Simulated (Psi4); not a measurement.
# HCl (hydrogen chloride): wB97X-D/def2-SVP

Aim: the vertical ionisation energy of HCl (hydrogen chloride) at wB97X-D/def2-SVP, from 2 runs. 

The results are computed with Psi4 1.11.

4 further runs of the same task are left out: 4 set aside as unsound or not needed. Runs told in other sessions of the task aren't counted.

### 1 The system as given

The species is HCl (2 atoms), meant as a singlet with charge 0. As SMILES, `Cl`. The shape is that of a PBE0-D4/def2-TZVP optimisation.

Bond lengths: Cl1–H2 1.279 Å.

### 2 The energy at wB97X-D/def2-SVP

Contents of clh.dat:

```
memory 1600 MB

molecule system {
  0 1
  Cl     1.03179046    -0.33731611     0.53063510
  H     -1.03179046     0.33731611    -0.53063510
  units bohr
  symmetry c1
}

set basis def2-SVP
set puream true
set scf_type pk
set dft_radial_points 250
set dft_spherical_points 1202

energy_value = energy('wb97x-d')
```

Started as:

```
$ psi4 clh.dat clh.out -n 1
```

clh.out, shortened:

```text
[...]
  Running in c1 symmetry.
[...]
  Nuclear repulsion =    7.034776967508858
[...]
  Multiplicity = 1
[...]
  Nalpha       = 9
  Nbeta        = 9
[...]
    Number of basis functions: 23
[...]
   @RKS iter   1:  -460.63539867163900   -1.10539e-01   8.10860e-03 ADIIS/DIIS
[...]
   @RKS iter   6:  -460.65544347486315   -5.59037e-08   9.92030e-07 DIIS
[...]
    Orbital Energies [Eh]
    ---------------------
    Doubly Occupied:
       1A   -101.674189     2A     -9.581447     3A     -7.335401
       4A     -7.325500     5A     -7.325500     6A     -0.930973
       7A     -0.547039     8A     -0.403420     9A     -0.403420
[...]
  @RKS Final Energy:  -460.65544347486315
   => Energetics <=
    Nuclear Repulsion Energy =              7.0347769675088578
    One-Electron Energy =                -649.9601879789109944
    Two-Electron Energy =                 203.1558435264002185
    DFT Exchange-Correlation Energy =     -20.8858739493279764
    Empirical Dispersion Energy =          -0.0000020405332617
    VV10 Nonlocal Energy =                  0.0000000000000000
    Total Energy =                       -460.6554434748632048
[...]
 Multipole Moments:
 ------------------------------------------------------------------------------------
     Multipole            Electronic (a.u.)      Nuclear  (a.u.)        Total (a.u.)
 ------------------------------------------------------------------------------------
 L = 1.  Multiply by 2.5417464519 to convert [e a0] to [Debye]
 Dipole X            :         -0.0000000           -0.0000000           -0.0000000
 Dipole Y            :          0.0000000            0.0000000            0.0000000
 Dipole Z            :          0.6555609           -1.1980385           -0.5424776
 Magnitude           :                                                    0.5424776
[...]
```

Run time: 6.9 s. Hardware: 1 thread of Intel Xeon at 2.60GHz (Ice Lake), shared host; peak memory 0.61 GiB.

### 3 The doublet cation at the same level

Contents of clh.dat:

```
memory 1600 MB

molecule mol {
  1 2
  Cl     1.03179046    -0.33731611     0.53063510
  H     -1.03179046     0.33731611    -0.53063510
  units bohr
  symmetry c1
}

set globals {
  reference            uks
  puream               true
  scf_type             pk
  dft_radial_points    250
  dft_spherical_points 1202
  maxiter              100
}

result, w = energy('wb97x-d/def2-SVP', return_wfn=True)
```

Started as:

```
$ psi4 -n 1 clh.dat clh.out
```

clh.out:

```text
[...]
  Running in c1 symmetry.
[...]
  Nuclear repulsion =    7.034776967508858
[...]
  Multiplicity = 2
[...]
  Nalpha       = 9
  Nbeta        = 8
[...]
    Number of basis functions: 23
[...]
   @UKS iter   1:  -460.16833675707255    3.56523e-01   7.40476e-03 DIIS/ADIIS
[...]
   @UKS iter   8:  -460.18794917383337   -8.43556e-10   1.96247e-07 DIIS
[...]
   @S^2 Observed:                7.523528269E-01
[...]
    Orbital Energies [Eh]
    ---------------------
    Alpha Occupied:
       1A   -102.148808     2A    -10.051368     3A     -7.814245
       4A     -7.798770     5A     -7.789144     6A     -1.369946
       7A     -0.942176     8A     -0.861990     9A     -0.806094
    Alpha Virtual:
      10A     -0.213339    11A      0.087659    12A      0.272085
      13A      0.335709    14A      0.376764    15A      0.415652
      16A      0.416941    17A      0.545993    18A      0.577553
      19A      0.581916    20A      0.855589    21A      1.288421
      22A      1.302476    23A      1.987599
[...]
  @UKS Final Energy:  -460.18794917383337
   => Energetics <=
    Nuclear Repulsion Energy =              7.0347769675088578
    One-Electron Energy =                -642.0389605145587666
    Two-Electron Energy =                 195.4892140887157268
    DFT Exchange-Correlation Energy =     -20.6729776749658996
    Empirical Dispersion Energy =          -0.0000020405332617
    VV10 Nonlocal Energy =                  0.0000000000000000
    Total Energy =                       -460.1879491738334309
  UHF NO Occupations:
  HONO-2 :    7  A 1.9998741
  HONO-1 :    8  A 1.9989800
[...]
 Multipole Moments:
 ------------------------------------------------------------------------------------
     Multipole            Electronic (a.u.)      Nuclear  (a.u.)        Total (a.u.)
 ------------------------------------------------------------------------------------
 L = 1.  Multiply by 2.5417464519 to convert [e a0] to [Debye]
 Dipole X            :         -0.0000000           -0.0000000           -0.0000000
 Dipole Y            :          0.0000000            0.0000000            0.0000000
 Dipole Z            :          0.4598483           -1.1980385           -0.7381902
 Magnitude           :                                                    0.7381902
[...]
```

Run time: 11 s. Hardware: 1 thread of Intel Xeon at 2.60GHz (Ice Lake), shared host; peak memory 0.61 GiB.

### 4 Summary of results

At wB97X-D/def2-SVP:

| quantity | value |
| --- | --- |
| singlet HCl: total energy | -460.65544 Eh |
| singlet HCl: dipole moment | 1.38 D |
| singlet HCl: HOMO energy | -10.98 eV |
| singlet HCl: LUMO energy | 2.87 eV |
| singlet HCl: HOMO–LUMO gap | 13.84 eV |
| singlet HCl: dispersion energy | -0.01 kJ/mol |
| doublet cation: total energy | -460.18795 Eh |
| doublet cation: HOMO energy (highest over α and β) | -21.46 eV |
| doublet cation: LUMO energy (lowest over α and β) | -14.35 eV |
| doublet cation: dispersion energy | -0.01 kJ/mol |
| doublet cation: ⟨S²⟩ | 0.752 |
| vertical ionisation energy (to the doublet cation) | 12.721 eV |

What this shows: The vertical ionisation energy comes to 12.72 eV (1227 kJ/mol). −ε(HOMO) before ionisation, 10.98 eV, is 1.74 eV below this ionisation energy.
